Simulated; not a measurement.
## A small benchmark: atomisation enthalpy at 298 K

10 molecules, all hydrocarbons; the atomisation enthalpy at 298 K in kJ/mol, computed less measured. Shapes, held fixed at every level: PBE0-D4/def2-TZVP. Flexible molecules stand in one conformer, not always the lowest. Thermal terms are harmonic and unscaled (PBE0-D4/def2-TZVP); the spin-orbit lowering of the free atoms is taken from their spectra. Programs: an electronic-structure code. Measured values: Active Thermochemical Tables, CRC Handbook of Chemistry and Physics.

Levels: A = r2SCAN-D4/def2-TZVPP; B = BHLYP-D4/def2-TZVPP; C = r2SCAN0-D4/def2-TZVPP; D = MP2/def2-TZVPP.

```
                    molecule  from tabulated heats    A     B    C    D
               CH4 (methane)                  1663   -5   -23  -14  -42
             C2H4 (ethylene)                  2253   -5   -54  -30  -40
          C4H6 (cyclobutene)                  4019   +1  -122  -45  -42
          C4H8 (cyclobutane)                  4584   +4  -109  -32  -57
       C5H8 (1,2-pentadiene)                  5188  +16  -134  -48  -62
           C4H10 (isobutane)                  5183   -2  -103  -36  -86
              C4H10 (butane)                  5173   +1   -99  -34  -86
         C6H10 (cyclohexene)                  6486  +11  -162  -49  -66
C6H10 (3-methylcyclopentene)                  6474   +9  -166  -52  -63
    C6H10 (SMILES CC1CC=CC1)                  6467  +18  -158  -43  -56
```

Task: Sum up the errors.

Result: 
| level | kind | mean error | mean absolute error | worst case |
| --- | --- | --- | --- | --- |
| r2SCAN-D4/def2-TZVPP | meta-GGA | +4.8 | 7.2 | C6H10 (SMILES CC1CC=CC1) |
| BHLYP-D4/def2-TZVPP | global hybrid | -113.0 | 113.0 | C6H10 (3-methylcyclopentene) |
| r2SCAN0-D4/def2-TZVPP | global hybrid | -38.3 | 38.3 | C6H10 (3-methylcyclopentene) |
| MP2/def2-TZVPP | perturbation theory | -60.0 | 60.0 | C4H10 (isobutane) |

On this set r2SCAN-D4/def2-TZVPP has the smallest mean absolute error and BHLYP-D4/def2-TZVPP the largest. r2SCAN-D4/def2-TZVPP is too high in 7 of 10; BHLYP-D4/def2-TZVPP is too low in 10 of 10; r2SCAN0-D4/def2-TZVPP is too low in 10 of 10; MP2/def2-TZVPP is too low in 10 of 10. Heats of the atoms come from ATcT where it has them. The tabulated value of C6H10 (SMILES CC1CC=CC1) is in doubt (older tables, estimates, or at odds with other calculations) and kept here. Over the 9 molecules whose values aren't doubted the mean absolute errors are A 6.0; B 108.0; C 37.8; D 60.4. For BHLYP-D4/def2-TZVPP and r2SCAN0-D4/def2-TZVPP the error tends to grow with the atomisation enthalpy. Correlated wave functions converge slowly with the basis. The set is small.

Run times: 50 timed runs behind this (inputs of 5 to 16 atoms) needed 0.25 s to 3.4 min of wall time each (median 4 s), on 2 to 4 threads of various AMD EPYC, Arm Neoverse and Intel Xeon processors (where recorded), plus one NVIDIA H100 GPU for 16 of the runs. Among them: BHLYP-D4/def2-TZVPP single point (10 runs), 0.25 to 18 s each on 2 to 4 threads, plus one NVIDIA H100 GPU for 3 of the runs; PBE0-D4/def2-TZVP vibrational analysis (10 runs), 1.7 s to 3.4 min each on 2 to 4 threads, plus one NVIDIA H100 GPU for 3 of the runs. Launch command of the longest: `dft run in.yaml --threads 2 --pin off --events-out ev --progress --plain --max-ram 32768MiB --backend cuda --devices 0, --max-vram 18GiB`. The times give a sense of scale, and aren't a controlled comparison. Some hosts and some GPUs were shared, so the times are rough. The program was a development build.
